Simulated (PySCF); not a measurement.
Spectrum to structure. Method used: TDDFT CAM-B3LYP/def2-SVPD, vertical, gas phase, core orbitals frozen in the response (PySCF 2.14.0, density-fitted response routines). Geometries: GFN2-xTB, one conformer each.

```csv
state,E (eV),λ (nm),f
S1,7.02,176.7,0.0042
S2,7.45,166.5,0.475
S3,7.56,163.9,0.0004
S4,7.83,158.4,0.0003
S5,8.50,145.8,0.0000
S6,8.62,143.9,0.0043
S7,9.02,137.4,0.051
S8,9.06,136.9,0.0031
```

Triplets computed (Tamm–Dancoff): 4.47, 6.90, 7.44 eV.

Problem. Which structure fits? All have the formula C4H7F.
A. `C(/CF)=C\C`
B. `FCC1CC1`
C. `FC1CCC1`

Solution. A. Its S1, at 7.02 eV, is the lowest among the candidates; the nearest of the others has S1 at 8.35 eV. S1 is HOMO→LUMO (94%). Löwdin shares by element: HOMO carbon 83% (atoms not listed hold the other 17%); LUMO carbon 61% (atoms not listed hold the other 39%). At the same level the other candidates give, for their lowest levels:
- `FCC1CC1`: 8.35 eV (f 0.010); 8.52 eV (f 0.003); 8.70 eV (f 0.011); 8.83 eV (f 0.048); 8.93 eV (f 0.006); T1 8.18 eV; HOMO -9.93, LUMO 1.51 eV
- `FC1CCC1`: 8.49 eV (f 0.013); 8.53 eV (f 0.038); 8.65 eV (f 0.011); 8.69 eV (f 0.003); 9.22 eV (f 0.000); T1 8.23 eV; HOMO -10.15, LUMO 1.46 eV

Shape of the structure used: `[CH3:1]/[CH:2]=[CH:3]/[CH2:4][F:5]`: C2–C3–C4–F5 0°.

Run times: 3 timed runs behind this (TDDFT CAM-B3LYP/def2-SVPD; inputs of 12 atoms) took 15 to 21 s of wall time each, on one thread (processor not recorded).
